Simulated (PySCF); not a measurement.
**RPA@PBE/STO-3G run of C2 (SMILES [C]#[C])**

What is the vertical singlet–triplet gap of C2 at RPA@PBE/STO-3G? 

Program for the calculation: PySCF 2.14.0.

**1. Starting point**

The species is C2 (2 atoms), typed as a singlet with charge 0. As SMILES, `[C]#[C]`. The shape is that of a GFN2-xTB optimisation.

Bond lengths: C1–C2 1.161 Å.

**2. A single-point energy at RPA@PBE/STO-3G**

File geometry.xyz:

```xyz
2
C2
C      0.000000     0.000000     0.000000
C      0.000000     0.000000     1.160760
```

File run.py:

```python
from pyscf import gto, dft
from pyscf.gw.rpa import RPA

system = gto.Mole()
system.atom = 'geometry.xyz'
system.verbose = 3
system.basis = 'sto-3g'
system.spin = 0
system.max_memory = 1860
system.build()

ks = dft.RKS(system)
ks.xc = 'pbe'
ks.conv_tol = 1e-10
ks.grids.level = 5
ks.kernel()
if not ks.converged:
    ks = ks.newton().run(ks.mo_coeff, ks.mo_occ)

rpa = RPA(ks, frozen=2)
rpa.kernel()
e_exx = ks.to_hf().energy_tot(ks.make_rdm1())
e_tot = e_exx + rpa.e_corr
print('E(%s) = %.9f' % ('PBE', e_tot))
```

The run is started by

```
$ OMP_NUM_THREADS=1 python run.py
```

Log:

```text
converged SCF energy = -74.8180064896195
E(RPA) = -74.7095232755036  E_corr = -0.30889150354173  E_hf = -74.4006317719618
E(PBE) = -74.707770823
```

It took 1.2 s on 1 thread of Arm Neoverse V1, shared host; peak memory 0.15 GiB.

**3. The triplet at the same level**

File job.py:

```python
from pyscf import gto, dft
from pyscf.gw.urpa import URPA

system = gto.M(
    atom=[
    ('C', (0.000000, 0.000000, 0.000000)),
    ('C', (0.000000, 0.000000, 1.160760)),
],
    charge=0,
    basis='sto-3g',
    verbose=3,
    spin=2,
    max_memory=1860,
)

mf = dft.UKS(system)
mf.xc = 'pbe'
mf.conv_tol = 1e-10
mf.grids.level = 5
mf.kernel()
if not mf.converged:
    mf = mf.newton().run(mf.mo_coeff, mf.mo_occ)

rpa = URPA(mf, frozen=2)
rpa.kernel()
e_exx = mf.to_hf().energy_tot(mf.make_rdm1())
etot = e_exx + rpa.e_corr
print(f'total energy: {etot:.8f} hartree')
```

The run is started by

```
$ OMP_NUM_THREADS=1 python job.py
```

Log:

```text
WARN: HOMO -0.198115617101229 >= LUMO -0.264425528573702

WARN: HOMO -0.204928596859359 >= LUMO -0.215206987237442

WARN: HOMO -0.209813162058268 >= LUMO -0.209367743490175

converged SCF energy = -74.7977270892391  <S^2> = 2.0000003  2S+1 = 3.0000002
E(URPA) = -74.6755296158871  E_corr = -0.192214362293412  E_hf = -74.4833152535937
total energy: -74.67388104 hartree
```

It took 1.8 s on 1 thread of Arm Neoverse V1, shared host; peak memory 0.15 GiB.

**4. Results**

Level: RPA@PBE/STO-3G, 2 core orbitals frozen.

```
                                                            quantity         value
                                               singlet: total energy  -74.70777 Eh
                      singlet: dipole moment (PBE Kohn–Sham density)        0.00 D
                       singlet: HOMO energy (PBE Kohn–Sham orbitals)      -6.26 eV
                       singlet: LUMO energy (PBE Kohn–Sham orbitals)      -5.34 eV
                     singlet: HOMO–LUMO gap (PBE Kohn–Sham orbitals)       0.91 eV
                           singlet: RPA correlation energy (valence)    -308.9 mEh
                                               triplet: total energy  -74.67388 Eh
                      triplet: dipole moment (PBE Kohn–Sham density)        0.00 D
triplet: HOMO energy (PBE Kohn–Sham orbitals) (highest over α and β)      -5.27 eV
 triplet: LUMO energy (PBE Kohn–Sham orbitals) (lowest over α and β)      -5.21 eV
                           triplet: RPA correlation energy (valence)    -192.2 mEh
                                                       triplet: ⟨S²⟩         2.000
                    vertical energy of the triplet above the singlet      0.922 eV
```

**Reading.** At this shape the triplet lies 0.92 eV (21.3 kcal/mol) above the singlet.
